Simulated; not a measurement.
The input, for the program:

```yaml
crystal:
  periodic: [false, false, false]
  atoms:
    - {symbol: Al, position_ang: [0.000000, 0.000000, 0.674065]}
    - {symbol: F, position_ang: [0.000000, 0.000000, -0.994493]}
    - {symbol: H, position_ang: [0.000000, -1.900804, 0.350451]}
    - {symbol: H, position_ang: [0.000000, 1.900804, 0.350450]}
basis:
  gaussian: {orbitals: cc-pVDZ}
total_charge: 1
magnetization: {spin_polarized: true, initial_magnetization: 1}
correlation: {method: ccsd_t, electrons: outside_noble_gas}
```

```sh
$ dft run in.yaml --threads 1 --pin off --events-out ev --progress --plain --max-ram 2393MiB
```

The program prints:

```
393 factors; integrals over basis functions are off by at most 1.3e-3 eV
mean field evaluation 1: about -9300.2606 eV, gradient 4.8e1 eV
mean field evaluation 2: about -9300.3255 eV, gradient 4.8e1 eV
mean field evaluation 4: about -9309.1096 eV, gradient 3.7e0 eV
mean field evaluation 8: about -9309.8250 eV, gradient 5.4e-1 eV
mean field evaluation 16: about -9309.8761 eV, gradient 1.1e-4 eV
mean field evaluation 32: about -9309.8761 eV, gradient 5.1e-5 eV
mean field evaluation 64: about -9309.2522 eV, gradient 5.5e-1 eV
mean field evaluation 96: about -9302.0834 eV, gradient 9.7e-1 eV
mean field evaluation 128: about -9306.9784 eV, gradient 1.6e-1 eV
mean field evaluation 160: about -9306.9828 eV, gradient 5.3e-3 eV
mean field evaluation 192: about -9306.9828 eV, gradient 2.2e-2 eV
mean field evaluation 224: about -9298.7499 eV, gradient 1.9e1 eV
mean field evaluation 256: about -9304.4439 eV, gradient 7.3e-1 eV
mean field evaluation 288: about -9302.4446 eV, gradient 4.6e-1 eV
mean field evaluation 320: about -9302.3752 eV, gradient 1.1e0 eV
mean field evaluation 352: about -9303.1005 eV, gradient 2.8e-2 eV
mean field evaluation 384: about -9303.4695 eV, gradient 1.1e-3 eV
mean field evaluation 416: about -9303.3184 eV, gradient 1.5e-3 eV
mean field evaluation 448: about -9303.7970 eV, gradient 6.4e-2 eV
mean field evaluation 480: about -9306.9828 eV, gradient 7.2e-4 eV
mean field evaluation 512: about -9302.6714 eV, gradient 5.4e0 eV
mean field -9309.87612580 eV, -342.1316371625 hartree, gradient 4.4e-6 eV, S^2 1.280134; 8 other end points of the search recorded, 0 dependent functions left out
determinant -9309.87612580 eV, -342.1316371625 hartree, with singles and doubles -9316.55663087 eV, -342.3771411955 hartree
determinant -9309.25553281 eV, -342.1088307907 hartree, with singles and doubles -9316.03733041 eV, -342.3580572555 hartree
determinant -9306.98280616 eV, -342.0253096269 hartree, with singles and doubles -9315.08654414 eV, -342.3231165048 hartree
determinant -9306.74239855 eV, -342.0164748102 hartree, with singles and doubles -9313.15385119 eV, -342.2520913489 hartree
determinant -9309.87612580 eV, -342.1316371625 hartree, with singles and doubles -9316.66160673 eV, -342.3809989871 hartree
determinant -9309.25553281 eV, -342.1088307907 hartree, with singles and doubles -9316.49642493 eV, -342.3749286682 hartree
determinant -9308.98183043 eV, -342.0987724138 hartree, with singles and doubles -9316.46471663 eV, -342.3737634095 hartree
6 core orbitals not correlated: weight in the atoms' cores, before any rotation towards them, 1.000 or more for the frozen orbitals, at most 0.000 for the correlated occupied ones
reference -9309.87612580 eV, -342.1316371625 hartree; 6, 5 occupied and 30, 31 virtual orbitals, 393 factors
second order -6.21187215 eV of doubles, -0.00000000 eV of singles
cycle   1  -6.78548013 eV  change    7.9e-7 eV  update   3.8e-6
perturbative correction -0.17977523 eV, -0.0066066177 hartree
Total energy: -9316.84138116 eV, -342.3876055756 hartree
```

The determinant's ⟨S²⟩ is 1.28 against 0.75 for a pure state. The T1 diagnostic is 0.065.

For the same geometry and basis UCCSDT(Q) lies 59.0 meV lower.

Ran on 1 thread of Arm Neoverse V2, shared host: 3.8 s wall, 0.16 GiB peak host memory.
